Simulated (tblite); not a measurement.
C3H7O2P.
Cartesian coordinates in Å at the GFN2-xTB level; atoms count from 1:
```
atom  x, y, z in Å
C1     2.081    0.728   -0.466
C2     1.129    0.607    0.444
P3    -0.001   -0.796    0.342
O4     0.277   -1.742   -0.742
C5    -1.717   -0.107    0.194
O6    -1.875    0.333   -1.122
H7     2.179   -0.017   -1.240
H8     2.782    1.547   -0.475
H9     0.979    1.317    1.244
H10    0.023   -1.351    1.624
H11   -2.438   -0.900    0.450
H12   -1.877    0.748    0.853
H13   -1.547   -0.366   -1.708
```

Computed with GFN2-xTB (tblite): harmonic, unscaled wavenumbers at the GFN2-xTB geometry, gas phase. Errors from tens to a few hundred cm⁻¹ against measured bands are possible. Modes of hydrogen on phosphorus can be 10 to 20 % off. One conformer, not necessarily the lowest.

Harmonic wavenumbers (cm⁻¹): 63.3, 95.0, 184.5, 192.0, 249.7, 392.0, 419.6, 446.0, 566.1, 658.5, 715.2, 801.0, 888.0, 912.9, 923.9, 986.3, 1010.3, 1071.3, 1108.1, 1224.0, 1229.3, 1272.6, 1313.6, 1375.6, 1429.4, 1656.7, 2261.6, 2832.5, 2985.3, 3071.6, 3082.1, 3114.8, 3452.6.

A = 4204, B = 2175, C = 1899 MHz; mass 106.018 u (most abundant isotopes); point group C1, symmetry number 1.

**Question.** What is the zero-point energy?

**Answer.** Half the sum of the wavenumbers: 20993 cm⁻¹ = 60.02 kcal/mol.

**Question.** Entropy at 200 K, 1 bar (ideal gas, RRHO, classical rotation)?

**Answer.** Translation 37.93, rotation 26.13, vibration 12.22: S = 76.3 cal/(mol K).

**Question.** And Cp and H(200 K) − H(0)?

**Answer.** Cp = 21.92 cal/(mol K), of which vibrations give 13.97 (their classical limit is 33 R = 65.6); H(200 K) − H(0) = 2.97 kcal/mol without the zero-point energy, 1.38 from vibrations.

**Question.** Which modes carry the vibrational entropy at 200 K?

**Answer.** 63.3 cm⁻¹: 3.57; 95.0 cm⁻¹: 2.78; 184.5 cm⁻¹: 1.56; 192.0 cm⁻¹: 1.50; 249.7 cm⁻¹: 1.07; 392.0 cm⁻¹: 0.48 cal/(mol K); the other 27 give 1.26 together.

**Question.** Blend soft modes into free rotors: weight 1/[1 + (100 cm⁻¹/ν̃)⁴] for the oscillator and the rest for a rotor with moment μB/(μ + B), μ = h/(8π²ν), B = 10⁻⁴⁴ kg m². What vibrational entropy results?

**Answer.** 11.57 cal/(mol K) in place of 12.22, which changes −T·S at 200 K by +0.13 kcal/mol.

**Question.** What must be added to the electronic energy to get the Gibbs energy at 200 K and 1 bar?

**Answer.** ZPE + [H(200 K) − H(0)] − T·S = 60.02 + 2.97 − 15.26 = 47.73 kcal/mol.

**Question.** How do the functions run with temperature in this model?

**Answer.** 
```json
{"T (K)": "100", "S (cal/(mol K))": "63.7", "Cp (cal/(mol K))": "15.1", "H − H(0) (kcal/mol)": "1.12", "G − H(0) (kcal/mol)": "-5.26", "ln q(vib)": "0.98"}
{"T (K)": "300", "S (cal/(mol K))": "86.5", "Cp (cal/(mol K))": "29.0", "H − H(0) (kcal/mol)": "5.51", "G − H(0) (kcal/mol)": "-20.44", "ln q(vib)": "4.42"}
{"T (K)": "500", "S (cal/(mol K))": "104.3", "Cp (cal/(mol K))": "41.0", "H − H(0) (kcal/mol)": "12.58", "G − H(0) (kcal/mol)": "-39.57", "ln q(vib)": "7.92"}
{"T (K)": "800", "S (cal/(mol K))": "126.2", "Cp (cal/(mol K))": "52.0", "H − H(0) (kcal/mol)": "26.68", "G − H(0) (kcal/mol)": "-74.26", "ln q(vib)": "12.93"}
{"T (K)": "1000", "S (cal/(mol K))": "138.3", "Cp (cal/(mol K))": "56.7", "H − H(0) (kcal/mol)": "37.57", "G − H(0) (kcal/mol)": "-100.74", "ln q(vib)": "16.02"}
```

q(vib) and H(0) count from the zero-point level.

Hindered rotation and anharmonicity are outside this model. Other conformers, if any are populated, would add a mixing term that is left out. The structure is chiral; the term R ln 2 for an equal mix with its mirror image is left out.

On one thread, Arm Neoverse V2 (aarch64), shared host, this took 0.24 s. This covers the Hessian and the dipole derivatives.
